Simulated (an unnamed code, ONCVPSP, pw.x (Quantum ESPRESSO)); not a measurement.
# From atom to crystal: ONCV potential for protactinium

- Element: Pa
- Generator: ONCVPSP 4.0.1.1 (patched build)
- Type: optimised norm-conserving Vanderbilt (ONCV)
- Functional: PBEsol
- Relativity: scalar-relativistic
- Frozen core: [Xe] 4f14 5d10
- Valence charge: 13
- Reference configuration: 5f2 6s2 6p6 6d1 7s2
- Partial waves: 6s+7s: rc 3.46 bohr, ncon 4, nbas 8, qcut 4.7 1/bohr, 2 projectors; 6p: rc 3.26 bohr, ncon 3, nbas 8, qcut 5 1/bohr, 2 projectors, debl 0.4 Ha; 6d: rc 4.50 bohr, ncon 3, nbas 8, qcut 5.4 1/bohr, 3 projectors, debl 3.1 Ha; 5f: rc 2.60 bohr, ncon 5, nbas 10, qcut 8.1 1/bohr, 2 projectors, debl 0.5 Ha
- Local potential: polynomial inside 2.60 bohr (lpopt 5, dvloc0 -1 Ha)
- Core correction: Teter function, fcfact 3.5, rcfact 1.45

In the p channel the program set the typed energies aside and used -0.824, 0.250 Ha.

Crystal test: fcc Pa in pw.x 7.5, no spin, 12³ k-points, Fermi–Dirac smearing 0.01 Ry, cutoffs 60/240 Ry. The reference is all-electron LAPW (unnamed code) with the same functional, mesh and smearing; V0 and B0 come from Birch–Murnaghan fits to the pressures at five volumes. Errors are pseudo minus all-electron; Δ is the rms difference of the E(V) curves that follow from these fits, minima aligned, over ±6 % about the mean V0. Mesh and smearing are coarse, so the numbers serve the comparison and aren't converged zero-temperature values; the lattice is a test structure that the element need not adopt.

All-electron: a0 = 4.582 Å (V0 = 24.06 Å³/atom), B0 = 105.5 GPa.

Problem. How far does the potential miss the all-electron equation of state?

Solution. mean pressure error (GPa): -28.39. The pressure does not cross zero within the volumes sampled, so no fit is given. The largest radius (4.50 bohr) exceeds half the bond length (3.11 bohr), so the spheres overlap, which is one possible source of error among others. This is a poor potential for the solid. The pseudo pressure rises with volume over part of the range, a mechanical instability. Atomic configuration tests: 1 of 4 tests not solved or not reliable.

| V (Å³/atom) | P all-electron (GPa) | P pseudo (GPa) |
| --- | --- | --- |
| 23.947 | 0.49 | -32.52 |
| 24.577 | -2.16 | -32.69 |
| 25.207 | -4.48 | -32.71 |
| 25.837 | -6.50 | -32.59 |
| 26.467 | -8.28 | -32.37 |

Problem. At the middle volume, how do free energy and pressure move when the wave cutoff is lowered (ecutrho kept at four times it)?

Solution.

| cutoff (Ry) | shift of F (meV/atom) | shift of P (GPa) |
| --- | --- | --- |
| 27 | +1485.0 | -21.97 |
| 36 | +342.9 | -8.12 |
| 48 | +21.1 | -1.31 |

Input at the middle volume:

```
&control
  calculation='scf', prefix='x', pseudo_dir='./', outdir='./tmp', tstress=.true., disk_io='none'
/
&system
  ibrav=0, nat=1, ntyp=1, ecutwfc=60, ecutrho=240, nbnd=14,
  occupations='smearing', smearing='fd', degauss=0.01
/
&electrons
  conv_thr=1e-09, mixing_beta=0.4, electron_maxstep=70
/
ATOMIC_SPECIES
Pa 1.0 Pa.UPF
CELL_PARAMETERS angstrom
  0.00000000 2.32718221 2.32718221
  2.32718221 0.00000000 2.32718221
  2.32718221 2.32718221 0.00000000
ATOMIC_POSITIONS crystal
Pa 0.0000 0.0000 0.0000
K_POINTS automatic
12 12 12 0 0 0
```

```bash
pw.x < Pa.scf.in > Pa.scf.out
```

Lines of the output:

```
Message from routine setup:
     using ibrav=0 with symmetry is DISCOURAGED, use correct ibrav instead
     lattice parameter (alat)  =       6.2193  a.u.
     unit-cell volume          =     170.1053 (a.u.)^3
     number of electrons       =        13.00
     number of Kohn-Sham states=           14
     kinetic-energy cutoff     =      60.0000  Ry
     charge density cutoff     =     240.0000  Ry
     scf convergence threshold =      1.0E-09
     Exchange-correlation= PBESOL
     number of k points=    72  Fermi-Dirac smearing, width (Ry)=  0.0100
     iteration #  1     ecut=    60.00 Ry     beta= 0.40
     total energy              =     -96.42420483 Ry
     estimated scf accuracy    <       0.42385821 Ry
     iteration #  2     ecut=    60.00 Ry     beta= 0.40
     total energy              =     -96.48825434 Ry
     estimated scf accuracy    <       0.00821088 Ry
     iteration #  3     ecut=    60.00 Ry     beta= 0.40
     total energy              =     -96.49328353 Ry
     estimated scf accuracy    <       0.00268952 Ry
     iteration #  4     ecut=    60.00 Ry     beta= 0.40
     total energy              =     -96.49245221 Ry
     estimated scf accuracy    <       0.00935410 Ry
     iteration #  5     ecut=    60.00 Ry     beta= 0.40
     total energy              =     -96.49453384 Ry
     estimated scf accuracy    <       0.00005187 Ry
     iteration #  6     ecut=    60.00 Ry     beta= 0.40
     c_bands:  1 eigenvalues not converged
     total energy              =     -96.49452905 Ry
     estimated scf accuracy    <       0.00019664 Ry
     iteration #  7     ecut=    60.00 Ry     beta= 0.40
     total energy              =     -96.49456640 Ry
     estimated scf accuracy    <       0.00000016 Ry
     iteration #  8     ecut=    60.00 Ry     beta= 0.40
     c_bands:  1 eigenvalues not converged
     total energy              =     -96.49456732 Ry
     estimated scf accuracy    <       0.00000075 Ry
     iteration #  9     ecut=    60.00 Ry     beta= 0.40
     total energy              =     -96.49456736 Ry
     estimated scf accuracy    <       0.00000010 Ry
     iteration # 10     ecut=    60.00 Ry     beta= 0.40
     total energy              =     -96.49456737 Ry
     estimated scf accuracy    <       0.00000001 Ry
     iteration # 11     ecut=    60.00 Ry     beta= 0.40
     total energy              =     -96.49456737 Ry
     estimated scf accuracy    <          1.9E-09 Ry
     iteration # 12     ecut=    60.00 Ry     beta= 0.40
     total energy              =     -96.49456737 Ry
     estimated scf accuracy    <          1.3E-09 Ry
     iteration # 13     ecut=    60.00 Ry     beta= 0.40
     the Fermi energy is    19.8032 ev
!    total energy              =     -96.49456737 Ry
     estimated scf accuracy    <          3.0E-10 Ry
     smearing contrib. (-TS)   =      -0.00799896 Ry
     The total energy is F=E-TS. E is the sum of the following terms:
     one-electron contribution =       5.57707936 Ry
     hartree contribution      =       7.28385996 Ry
     xc contribution           =     -21.25200687 Ry
     ewald contribution        =     -88.09550086 Ry
     convergence has been achieved in  13 iterations
          total   stress  (Ry/bohr**3)                   (kbar)     P=     -327.14
     Message from routine punch:
     Nothing written, as per user request (disk_io='none')
```

The run at the middle volume (72 k-points, 13 iterations) took about 15 s on one core of a shared host (Intel(R) Xeon(R) 6975P-C, 192 threads, 378 GiB, load 48).
